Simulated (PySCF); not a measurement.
Predicted microwave data (PBE0-D3(BJ)/def2-SVP geometry optimisation, gas phase in PySCF 2.14.0) for one isomer of C4H5FO:

* Rotational constants: A = 5264, B = 3736, C = 2364 MHz
* Dipole components: |μa| = 0.07 D, |μb| = 0.01 D, |μc| = 0.96 D
* Inertial defect: -17.52 u·Å²
* κ: -0.05

Problem. Which structure is it? (One computed conformer of each.)
A. `[CH3:1][C:2]1=[C:3]([F:4])[C@@H:5]1[OH:6]` with C3–C5–O6–H -172°
B. `[OH:1][C@H:2]1[CH2:3][CH:4]=[C:5]1[F:6]` with H–O1–C2–C3 -171°
C. `[O:1]=[C:2]1[CH2:3][CH:4]([F:5])[CH2:6]1` with O1–C2–C3–C4 -163°, C2–C3–C4–F5 -131°, C3–C4–C6–C2 13°, O1–C2–C6–C4 163°

Solution. B. It is O[C@H]1CC=C1F, an asymmetric top, point group C1. The candidates at the same level (rigid rotor, commonest isotopes):

```tsv
SMILES	A (MHz)	B (MHz)	C (MHz)	μa (D)	μb (D)	μc (D)	Δ (u·Å²)	point group	rotor
O=C1CC(F)C1	10176	2445	2118	1.29	0.00	0.66	-17.69	Cs	near-prolate asymmetric top
O[C@H]1CC=C1F	5264	3736	2364	0.07	0.01	0.96	-17.52	C1	asymmetric top
CC1=C(F)[C@@H]1O	3864	3525	1993	2.49	0.41	1.18	-20.55	C1	asymmetric top
```

`CC1=C(F)[C@@H]1O` has A 27 % too low; `O=C1CC(F)C1` has A 93 % too high. No structure here is proved a minimum.

Time and hardware: 3 timed runs behind this (PBE0-D3(BJ)/def2-SVP geometry optimisation; inputs of 11 atoms) needed 32 to 63 s of wall time each, on one thread (processor not recorded).
